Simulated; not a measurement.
# MgV₃: from a trial structure to a relaxed crystal

The calculation used DFT PBE, scalar-relativistic, plane waves, PAW. Cutoff 420 eV, Γ-centred k mesh, Gaussian smearing, collinear spin, first started from parallel moments.

The start puts MgV₃ on the Na3As structure type (P6_3/mmc, No. 194), with Mg in place of As, V in place of Na, at a guessed volume.

```xyz
8
Lattice="4.4434 0.0000 0.0000 -2.2217 3.8481 0.0000 0.0000 0.0000 7.7627" Properties=species:S:1:pos:R:3 pbc="T T T"
Mg    0.0000    2.5654    1.9407
Mg    2.2217    1.2827    5.8220
V     0.0000    0.0000    1.9407
V     0.0000    0.0000    5.8220
V     0.0000    2.5654    4.5280
V     2.2217    1.2827    0.6466
V     0.0000    2.5654    7.1161
V     2.2217    1.2827    3.2347
```

Cell and atoms relax at zero pressure; the relaxation can't lower the symmetry of the start. After a coarse first stage the cell is made exact in the group found at 0.06 Å.

The zero of energy is the elements' standard structures at the same level; no fitted shifts are applied.

Q: Which crystal results?

A: It keeps P6_3/mmc (No. 194). The result has the Na3As structure. Conventional cell: a = 4.435 Å, c = 7.516 Å. Around Mg lie 5 V at 2.56–2.59 Å and 6 V at 2.81 Å; V on Wyckoff site b (2 atoms of the primitive cell) is coordinated by 3 Mg at 2.56 Å and 6 V at 2.81 Å; V on Wyckoff site f (4 atoms of the primitive cell) has 1 V at 2.34 Å, 1 Mg at 2.59 Å, 3 Mg at 2.81 Å and 6 V at 2.81–2.93 Å.

```xyz
8
Lattice="4.4350 0.0000 0.0000 -2.2175 3.8408 0.0000 0.0000 0.0000 7.5159" Properties=species:S:1:pos:R:3 pbc="T T T"
Mg    0.0000    2.5606    1.8790
Mg    2.2175    1.2803    5.6369
V     0.0000    0.0000    1.8790
V     0.0000    0.0000    5.6369
V     0.0000    2.5606    4.4681
V     2.2175    1.2803    0.7102
V     0.0000    2.5606    6.8057
V     2.2175    1.2803    3.0477
```

Q: What are its volume, energy, gap and moment?

A: The volume per atom is 16.00 Å³ and the density is 4.59 g/cm³. The energy over the elements is 0.69 eV/atom, the gap on the 12×12×6 mesh is 0 eV (a metal) and the net moment per atom is 0.14 μB. The largest site moment is 1.15 μB.

The final run used a 12×12×6 mesh on its 8-atom cell and 0.10 eV smearing. For metals, differences of a few meV/atom aren't resolved. A structure relaxed within its symmetry needn't be a true minimum. The steps took about 10 core-minutes in all.

Hardware for the timed run behind this: one thread of Arm Neoverse V1. The host was shared, and the program was a development build.
